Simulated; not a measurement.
in.yaml

```yaml
crystal:
  periodic: [false, false, false]
  atoms:
    - {symbol: B, position_ang: [0.084376, 0.005225, 1.872415]}
    - {symbol: Ga, position_ang: [-0.080498, 0.013599, -0.029809]}
    - {symbol: N, position_ang: [-0.003878, -0.018825, -1.842606]}
basis:
  gaussian: {orbitals: cc-pVDZ}
magnetization: {spin_polarized: true, initial_magnetization: 1}
hamiltonian: {xc: hf}
scf: {lower_state_search: off}
output: {orbitals: {seedname: orbitals}}
```

```sh
$ dft run in.yaml --threads 1 --pin off --events-out ev --progress --plain --max-ram 2393MiB
```

Output:

```
these checks for a lower state are left out or cut short: stability, starts, cluster_reference, orbital_swaps, neighbouring_geometries, increment
593 factors; integrals over basis functions are off by at most 9.3e-4 eV
mean field evaluation 1: about -54460.3014 eV, gradient 4.7e1 eV
mean field evaluation 2: about -54460.3234 eV, gradient 4.7e1 eV
mean field evaluation 4: about -54475.2446 eV, gradient 1.1e1 eV
mean field evaluation 8: about -54477.2336 eV, gradient 4.5e0 eV
mean field evaluation 16: about -54480.1835 eV, gradient 5.5e0 eV
mean field -54480.77060544 eV, -2002.1313913571 hartree, gradient 2.3e-6 eV, S^2 2.531612; 0 other end points of the search recorded, 0 dependent functions left out
reference -54480.77060544 eV, -2002.1313913571 hartree; 22, 21 occupied and 33, 34 virtual orbitals, 593 factors
Total energy: -54480.77060544 eV, -2002.1313913571 hartree
Checks for a lower state left out: stability, starts, cluster_reference, orbital_swaps, neighbouring_geometries, increment
```

Ran on 1 thread of Arm Neoverse V1, shared host: 0.96 s wall, 0.17 GiB peak host memory.
